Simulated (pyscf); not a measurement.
Four-centre exchange: HO–SiH₂–F (SMILES O[SiH2]F) + NH₃ (SMILES N) → H₂N–SiH₂–OH (SMILES N[SiH2]O) + HF (SMILES F)

Gas phase, singlet surface, charge 0. Bonds broken: Si2–F3, N7–H8. Bonds formed: Si2–N7, F3–H8. Structures and frequencies: ωB97X-D3(BJ)/def2-SVP in PySCF. Correlated levels are frozen-core, on RHF or UHF. ΔMP2 is the change of the MP2 total energy from the triple- to the quadruple-zeta basis.

Transition state (Å):

```xyz
10

O     -2.4676     0.7573    -0.2416
Si    -1.0980     0.3058     0.5706
F     -1.2512    -1.3340    -0.8692
H     -2.6980     0.0208    -0.8298
H     -1.0117    -0.8027     1.5473
H     -0.7945     1.5522     1.3430
N      0.3967     0.2300    -0.5629
H     -0.1678    -0.6611    -1.0478
H      0.5319     1.0559    -1.1468
H      1.2815    -0.0210    -0.1209
```

One imaginary mode, 544i cm⁻¹; descent along it reached the two sides named, in the forms told below.

```json
[
 {"bond": "Si2–F3", "change": "breaks", "reactant side (Å)": "1.685", "saddle": "2.188", "product side": "3.1"},
 {"bond": "N7–H8", "change": "breaks", "reactant side (Å)": "1.020", "saddle": "1.161", "product side": "1.686"},
 {"bond": "Si2–N7", "change": "forms", "reactant side (Å)": "2.160", "saddle": "1.878", "product side": "1.778"},
 {"bond": "F3–H8", "change": "forms", "reactant side (Å)": "2.227", "saddle": "1.288", "product side": "0.965"}
]
```

Electronic energies relative to the separated reactants (eV):

```csv
level,barrier,reaction energy,reverse barrier
ωB97X-D3(BJ)/def2-TZVP,1.00,+0.92,0.08
PBE/def2-TZVP,0.85,+0.94,-0.09
r²SCAN/def2-TZVP,0.94,+0.99,-0.05
B3LYP-D3(BJ)/def2-TZVP,1.03,+0.97,0.07
PBE0-D3(BJ)/def2-TZVP,0.90,+0.90,0.01
M06-2X/def2-TZVP,1.07,+0.93,0.14
ωB97M-D3(BJ)/def2-TZVP,1.02,+0.94,0.08
HF/def2-TZVP,1.79,+1.06,0.74
MP2/def2-QZVPP,1.10,+0.89,0.21
CCSD/def2-TZVPP,1.24,+0.93,0.31
CCSD(T)/def2-TZVPP,1.13,+0.92,0.22
CCSD(T)/def2-TZVPP + ΔMP2(QZVPP),1.14,+0.91,0.23
```

With CCSD(T)/def2-TZVPP + ΔMP2(QZVPP) energies and thermal terms (ideal gas, 1 atm, RRHO with modes under 100 cm⁻¹ raised to 100, one conformer, R ln 2 for chiral ones without a mode under 150 cm⁻¹), in eV:

```
T (K)   ΔH‡   ΔG‡     ΔH     ΔG
-----  ----  ----  -----  -----
298    1.13  1.63  +0.87  +0.89
600    1.12  2.15  +0.91  +0.89
900    1.15  2.65  +0.94  +0.88
1200   1.18  3.15  +0.96  +0.85
```

On the reactant side the descent ends in an adduct with a N–Si contact (not fully relaxed), 0.20 eV over the separated species and 0.80 eV under the saddle at ωB97X-D3(BJ)/def2-TZVP. On the product side the descent ends in a bound adduct, 0.55 eV under the separated species and 0.63 eV under the saddle at ωB97X-D3(BJ)/def2-TZVP. At PBE, r²SCAN the saddle lies under the separated products, which points to a path from their complex (located at ωB97X-D3(BJ) alone), and parting the products costs more than the saddle. What is counted as formed (N–Si) is already present as a longer contact in the reactant adduct; forming that adduct is a step of its own. This is the saddle that the search found; another between the same sides may lie lower. The CCSD(T) − MP2 part came from the unnamed code, without density fitting, on the same reference.
